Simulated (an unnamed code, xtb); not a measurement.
## Ranking isomers of C2H2FS+

9 gas-phase structures of C2H2FS+, found in a search over its isomers (lower ones may exist). Each was relaxed with GFN2-xTB:

A. `F[C@@H]1C=[S+]1`, a singlet
B. `F[S+]1C=C1`, a singlet
C. `C=C=[S+]F`, a singlet
D. `C#C[SH+]F`, a singlet
E. `FCC#[S+]`, a singlet
F. `FC1=[S+]C1`, a singlet
G. `FC1=C[SH+]1`, a singlet
H. `FC#C[SH2+]`, a singlet
I. `FC=C=[SH+]`, a singlet

Q: Which do you expect lowest at r2SCAN-D4/def2-SVP, and how would the others follow?

A: Calculated order at r2SCAN-D4/def2-SVP: E (0.0), F (26.7), A (49.0), I (74.2), C (102.8), B (110.7), G (111.4), H (179.5), D (239.9) kJ/mol. Less than 1 kcal/mol parts B and G, so the order within that pair means little.

Energies above the lowest of each column, in kJ/mol; the last columns are at B3LYP/6-31G* geometries and were run for some of them only (a dash: not run or not comparable):

```
structure  GFN2-xTB  HF/STO-3G  r2SCAN-D4/def2-SVP  B3LYP/6-31G*  CCSD(T)/def2-TZVPP
        E       0.0        0.0                 0.0           0.0                 0.0
        F      48.1       32.7                26.7          35.6                53.6
        A      65.1       91.9                49.0          55.0                63.7
        I      67.4      103.1                74.2          85.3                   –
        C      13.4      156.0               102.8             –                   –
        B      39.3      224.4               110.7             –                   –
        G     112.6      153.4               111.4             –                   –
        H     100.8      199.6               179.5             –                   –
        D      88.1      295.3               239.9             –                   –
```

Every level run on E puts it lowest or level with the lowest. Some further structures that were screened fall inside this span and aren't listed. Frequencies (B3LYP/6-31G*) were run for A, E, F alone.

Over these structures GFN2-xTB departs from r2SCAN-D4/def2-SVP by 51.5 kJ/mol on average once a common shift is removed. The r2SCAN-D4/def2-SVP energy: about 3 s on a shared host (unnamed code, xtb 6.7.1 (Pople sets with spherical d functions)).

Hardware for the timed runs behind this: one thread of AMD EPYC (Zen 3). The machines were shared with other jobs. The unnamed code was a development build.
